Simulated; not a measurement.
Abstraction of Cl: C2H2ClF + SiH3(SiH2) → C2H2F + SiH2(SiH3)Cl

Species: C2H2ClF (fluorochloroethylene) `C=C(F)Cl`, singlet; SiH3(SiH2), doublet; C2H2F `C=[C]F`, doublet; SiH2(SiH3)Cl, singlet. A radical takes Cl: the energy is the difference in strength between the C–Cl bond broken and the Si–Cl bond made.

Shapes, held fixed at every level: PBE0-D4/def2-TZVP. Programs: an electronic-structure code. The zero-point and thermal change to 298 K, harmonic and unscaled (PBE0-D4/def2-TZVP), is -0.5 kJ/mol.

```json
{"level": "HF/def2-TZVPP", "kind": "Hartree–Fock", "ΔH(298 K) (kJ/mol)": "-86.3", "core time (sum over the molecules)": "–"}
{"level": "PBE-D4/def2-TZVPP", "kind": "GGA", "ΔH(298 K) (kJ/mol)": "-28.3", "core time (sum over the molecules)": "21 s"}
{"level": "B3LYP-D4/def2-TZVPP", "kind": "global hybrid", "ΔH(298 K) (kJ/mol)": "-43.3", "core time (sum over the molecules)": "31 s"}
{"level": "PBE0-D4/def2-TZVPP", "kind": "global hybrid", "ΔH(298 K) (kJ/mol)": "-35.5", "core time (sum over the molecules)": "23 s"}
{"level": "wB97M-V/def2-TZVPP", "kind": "range-separated hybrid", "ΔH(298 K) (kJ/mol)": "-42.4", "core time (sum over the molecules)": "87 s"}
{"level": "wB97X-V/def2-TZVPP", "kind": "range-separated hybrid", "ΔH(298 K) (kJ/mol)": "-45.2", "core time (sum over the molecules)": "70 s"}
{"level": "B2PLYP/def2-TZVPP", "kind": "double hybrid", "ΔH(298 K) (kJ/mol)": "-43.0", "core time (sum over the molecules)": "38 s"}
```

B2PLYP/def2-TZVPP gives ΔH(298 K) = -43.0 kJ/mol; the levels span -86.3 to -28.3. The median of the levels is -43.0. No measured value is set beside it here. Spin contamination: C2H2F (⟨S²⟩ up to 0.93). Open shells run unrestricted unless RO is named. Core time is wall time times threads, on shared x86 and Arm servers, and rough.

Time and hardware: 25 timed runs behind this (inputs of 5 to 8 atoms) needed 2.4 to 85 s of wall time each (median 7.5 s), on 2 threads (processor not recorded). For example: PBE-D4/def2-TZVPP single point (3 runs, 6 to 8 atoms), 2.4 to 3.9 s each; B3LYP-D4/def2-TZVPP single point (3 runs, 6 to 8 atoms), 3.8 to 5.5 s each; wB97X-V/def2-TZVPP single point (3 runs, 6 to 8 atoms), 7.5 to 14 s each; PBE0-D4/def2-TZVP vibrational analysis (4 runs, 5 to 8 atoms), 32 to 85 s each. This isn't a like-for-like benchmark. The program was a development build.
